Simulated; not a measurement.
Program: an electronic-structure code.

Input file:

```yaml
crystal:
  periodic: [false, false, false]
  atoms:
    - { symbol: Al, position_ang: [0.385603, 0.0, 0.222656] }
    - { symbol: H, position_ang: [0.309667, 0.0, 1.81296] }
    - { symbol: H, position_ang: [1.724901, 0.0, -0.638225] }
    - { symbol: Cl, position_ang: [-1.431171, 0.0, -0.826291] }
basis:
  gaussian: { orbitals: def2-SVP }
hamiltonian:
  xc: lda
neb:
  order_check: false
  images: 9
  f_tol: 0.05
  max_iterations: 8
  final_atoms:
    - { symbol: Al, position_ang: [-0.8406712, 0.0, -0.6403834] }
    - { symbol: H, position_ang: [2.19494367, 0.0, 1.82496776] }
    - { symbol: H, position_ang: [2.34531916, 0.0, 1.05791667] }
  initial_path: idpp
```

Command:

```bash
$ dft run input.yaml --threads 1 --pin off --max-ram 2048MiB --backend cpu --events-out ev --progress --plain --runs-dir out
```

Task: Does this input run?

Result: The program refused the input.

```
Error: invalid value for `neb.final_atoms`: lists 3 atoms but crystal.atoms has 4 — the final endpoint must contain the same atoms in the same order
```

Timing: the LDA/def2-SVP path search behind this (4 atoms in its input) lasted 0.03 s of wall time on one thread of Arm Neoverse V1. The host was shared, and the program was a development build.
